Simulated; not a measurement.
We consider rock-salt SrSe, described by PBEsol-D3(BJ) (plane waves, PAW).

Run with plane-wave cutoff 520 eV, 10×10×10 k mesh, Fermi–Dirac smearing 0.01 eV, scalar-relativistic PAW data made under PBE.

Response to compression and expansion:

```json
[
 {"V (Å³/atom)": "26.825", "P (GPa)": "3.52", "direct gap at Γ (eV)": "3.452", "smallest gap on the k mesh (eV)": "1.768"},
 {"V (Å³/atom)": "27.396", "P (GPa)": "2.22", "direct gap at Γ (eV)": "3.341", "smallest gap on the k mesh (eV)": "1.829"},
 {"V (Å³/atom)": "27.966", "P (GPa)": "1.05", "direct gap at Γ (eV)": "3.235", "smallest gap on the k mesh (eV)": "1.887"},
 {"V (Å³/atom)": "28.537", "P (GPa)": "0.00", "direct gap at Γ (eV)": "3.134", "smallest gap on the k mesh (eV)": "1.940"},
 {"V (Å³/atom)": "29.108", "P (GPa)": "-0.95", "direct gap at Γ (eV)": "3.037", "smallest gap on the k mesh (eV)": "1.990"},
 {"V (Å³/atom)": "29.679", "P (GPa)": "-1.80", "direct gap at Γ (eV)": "2.944", "smallest gap on the k mesh (eV)": "2.037"},
 {"V (Å³/atom)": "30.249", "P (GPa)": "-2.56", "direct gap at Γ (eV)": "2.855", "smallest gap on the k mesh (eV)": "2.081"}
]
```

The fundamental gap (1.94 eV at the equilibrium volume, with added k points) lies elsewhere than Γ–Γ.

Spin–orbit coupling is not included.
